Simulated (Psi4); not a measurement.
# SVWN5/6-311+G(d,p) run of [SF3]+ (SMILES F[S+](F)F)

What is the vertical ionisation energy of [SF3]+ at SVWN5/6-311+G**? 

The calculation is run with Psi4 1.11.

4 further runs of the same task are left out: 4 that didn't finish.

## 1. Starting point

[SF3]+: 4 atoms, total charge +1, spin state singlet. As SMILES, `F[S+](F)F`. Geometry: relaxed at PBE0-D4/def2-TZVP.

Bond lengths: F1–S2 1.503 Å, S2–F3 1.503 Å, S2–F4 1.503 Å. Angles: F1–S2–F3 99.6°, F1–S2–F4 99.6°, F3–S2–F4 99.6°.

## 2. The energy at SVWN5/6-311+G(d,p)

The input, job.py:

```python
import psi4

psi4.set_memory(2200000000)
psi4.set_num_threads(1)
psi4.set_output_file('psi4.out', False)

molecule = psi4.geometry("""
1 1
F      1.17733717     0.36099438     2.20674658
S      0.81781677    -0.11066236    -0.57020596
F     -1.03069442    -2.26287145    -0.45088865
F     -0.96445952     2.01253943    -1.18565197
units au
symmetry c1
no_reorient
no_com
""")

psi4.set_options({
    'basis': '6-311+G**',
    'reference': 'rks',
    'puream': True,
    'e_convergence': 1e-09,
    'd_convergence': 1e-08,
    'scf_type': 'pk',
    'dft_radial_points': 99,
    'dft_spherical_points': 590,
})

energy_value, wavefunction = psi4.energy("scf", dft_functional={"name": "SVWN5", "x_functionals": {"LDA_X": {}}, "c_functionals": {"LDA_C_VWN": {}}}, molecule=molecule, return_wfn=True)
psi4.oeprop(wavefunction, "LOWDIN_CHARGES", "DIPOLE", "WIBERG_LOWDIN_INDICES")
print(f'scf energy: {energy_value:.10f} Eh')
```

Started as:

```
$ python job.py
```

psi4.out (excerpt; [...] marks lines left out):

```text
[...]
  Running in c1 symmetry.
[...]
  Nuclear repulsion =  208.144192277426129
[...]
  Multiplicity = 1
[...]
  Nalpha       = 21
  Nbeta        = 21
[...]
    Number of basis functions: 96
[...]
   @RKS iter   1:  -694.06821132851917    8.49216e-01   5.88110e-03 DIIS/ADIIS
[...]
   @RKS iter  10:  -694.16149458893631   -4.09273e-12   4.87536e-09 DIIS
[...]
    Orbital Energies [Eh]
    ---------------------
    Doubly Occupied:
       1A    -88.293989     2A    -24.470044     3A    -24.470038
       4A    -24.470036     5A     -8.196711     6A     -6.252007
       7A     -6.252007     8A     -6.241468     9A     -1.581347
      10A     -1.488100    11A     -1.488098    12A     -1.019532
      13A     -0.880249    14A     -0.880249    15A     -0.845078
      16A     -0.771266    17A     -0.771265    18A     -0.726080
      19A     -0.726080    20A     -0.707350    21A     -0.655771
[...]
  @RKS Final Energy:  -694.16149458893631
   => Energetics <=
    Nuclear Repulsion Energy =            208.1441922774261286
    One-Electron Energy =               -1365.8818076396928518
    Two-Electron Energy =                 517.0499235975805732
    DFT Exchange-Correlation Energy =     -53.4738028242501002
    Empirical Dispersion Energy =           0.0000000000000000
    VV10 Nonlocal Energy =                  0.0000000000000000
    Total Energy =                       -694.1614945889363071
[...]
 Multipole Moments:
 ------------------------------------------------------------------------------------
     Multipole            Electronic (a.u.)      Nuclear  (a.u.)        Total (a.u.)
 ------------------------------------------------------------------------------------
 L = 1.  Multiply by 2.5417464519 to convert [e a0] to [Debye]
 Dipole X            :         -5.0069029            5.7247174            0.7178145
 Dipole Y            :          0.6775053           -0.7746365           -0.0971312
 Dipole Z            :          3.4909708           -3.9914417           -0.5004709
 Magnitude           :                                                    0.8804336
[...]
```

On the terminal:

```text
scf energy: -694.1614945889 Eh
```


## 3. Doublet [SF3]2+: energy and forces at USVWN5/6-311+G(d,p)

The input, calc.dat:

```
memory 2200 MB

molecule {
  2 2
  F
  S 1 r2
  F 2 r3 1 a3
  F 2 r4 1 a4 3 d4

  r2 = 1.502638
  r3 = 1.502643
  a3 = 99.62632
  r4 = 1.502646
  a4 = 99.62676
  d4 = 101.58456
  units angstrom
  symmetry c1
  no_reorient
  no_com
}

set {
  basis 6-311+G**
  reference uks
  puream true
  e_convergence 1e-09
  d_convergence 1e-08
  scf_type pk
  dft_radial_points 99
  dft_spherical_points 590
  maxiter 100
}

E, wfn = gradient('scf', dft_functional={"name": "SVWN5", "x_functionals": {"LDA_X": {}}, "c_functionals": {"LDA_C_VWN": {}}}, return_wfn=True)
oeprop(wfn, 'QUADRUPOLE', 'MULLIKEN_CHARGES', 'LOWDIN_CHARGES')
```

Started as:

```
$ psi4 -n 1 calc.dat calc.out
```

calc.out (excerpt; [...] marks lines left out):

```text
[...]
  Running in c1 symmetry.
[...]
  Nuclear repulsion =  208.144180087030321
[...]
  Multiplicity = 2
[...]
  Nalpha       = 21
  Nbeta        = 20
[...]
    Number of basis functions: 96
[...]
   @UKS iter   1:  -693.19755785160794    1.71987e+00   6.08653e-03 DIIS/ADIIS
[...]
   @UKS iter  12:  -693.34538312008908   -1.02318e-12   4.51223e-09 DIIS
[...]
   @S^2 Observed:                7.510671552E-01
[...]
  @UKS Final Energy:  -693.34538312008908
   => Energetics <=
    Nuclear Repulsion Energy =            208.1441800870303211
    One-Electron Energy =               -1351.2971003588083931
    Two-Electron Energy =                 502.7978140644162863
    DFT Exchange-Correlation Energy =     -52.9902769127273245
    Empirical Dispersion Energy =           0.0000000000000000
    VV10 Nonlocal Energy =                  0.0000000000000000
    Total Energy =                       -693.3453831200890818
[...]
  -Total Gradient:
     Atom            X                  Y                   Z
    ------   -----------------  -----------------  -----------------
       1        0.023123828063    -0.018834514418     0.015304795313
       2       -0.039126257061     0.031918262912     0.026957208035
       3        0.023146816322     0.011972860489    -0.021166118219
       4       -0.007103528790    -0.025026608536    -0.021180373606
[...]
 Multipole Moments:
 ------------------------------------------------------------------------------------
     Multipole            Electronic (a.u.)      Nuclear  (a.u.)        Total (a.u.)
 ------------------------------------------------------------------------------------
 L = 1.  Multiply by 2.5417464519 to convert [e a0] to [Debye]
 Dipole X            :         -0.2119152           -0.5001891           -0.7121043
 Dipole Y            :          0.1728806            0.4080562            0.5809368
 Dipole Z            :          0.1460283            0.3446739            0.4907023
 Magnitude           :                                                    1.0418104
 L = 2.  Multiply by 1.3450342976 to convert [e a0^2] to [Debye ang]
 Quadrupole XX       :        -67.0251494           53.5323758          -13.4927736
 Quadrupole XY       :        -25.3613402           25.4310596            0.0697194
[...]
```


## 4. Results

At SVWN5/6-311+G**:

| quantity | value |
| --- | --- |
| singlet [SF3]+: total energy | -694.16149 Eh |
| singlet [SF3]+: HOMO energy | -17.84 eV |
| singlet [SF3]+: LUMO energy | -10.56 eV |
| singlet [SF3]+: HOMO–LUMO gap | 7.29 eV |
| doublet [SF3]2+: total energy | -693.34538 Eh |
| doublet [SF3]2+: HOMO energy (highest over α and β) | -27.60 eV |
| doublet [SF3]2+: LUMO energy (lowest over α and β) | -26.58 eV |
| doublet [SF3]2+: ⟨S²⟩ | 0.751 |
| doublet [SF3]2+: largest force on an atom | 2.943 eV/Å |
| vertical ionisation energy (to the doublet dication) | 22.208 eV |

Removing an electron at fixed nuclei costs 22.21 eV (2143 kJ/mol). −ε(HOMO) before ionisation, 17.84 eV, is 4.36 eV below this ionisation energy.

Run times: of two timed runs behind this (inputs of 4 atoms), the shorter took 6.3 s of wall time and the longer 13 s, on one thread of Intel Xeon Platinum 8488C (Sapphire Rapids). The hosts were shared, so the times are rough.
